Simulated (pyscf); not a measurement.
Single points on ωB97X-D3(BJ)/def2-SVP structures (PySCF, gas phase).

### Question
HO–SiH₂–ZnH (SMILES O[SiH2][ZnH]) + H₂ (SMILES [H][H]) → ZnH₂ (SMILES [ZnH2]) + HO–SiH₃ (SMILES O[SiH3])
Surface: singlet. Broken: Si–Zn, H–H. Formed: H–Zn, H–Si. Give ΔE‡ and ΔE from ωB97M-D3(BJ)/def2-TZVP, relative to the separated reactants.

### Answer
ΔE‡ = 38.7 kcal/mol, ΔE = -3.0 kcal/mol. Zero-point energy shifts the barrier by +1.3 kcal/mol. It is a four-centre exchange, with an imaginary mode of 230i cm⁻¹. On the product side the descent ends in an adduct with a O–Zn contact, 8.2 kcal/mol under the separated species and 49.0 kcal/mol under the saddle at ωB97X-D3(BJ)/def2-TZVP. At ωB97X-D3(BJ)/def2-TZVP the barrier from the zero used here is 41.3 kcal/mol. HO–SiH₂–ZnH lies 15.2 kcal/mol over its isomer H₃Si–O–ZnH (electronic energy, ωB97M-D3(BJ)/def2-TZVP). This is the saddle that the search found; another between the same sides may lie lower. Elements up to Kr have no core potential and no relativistic terms here.
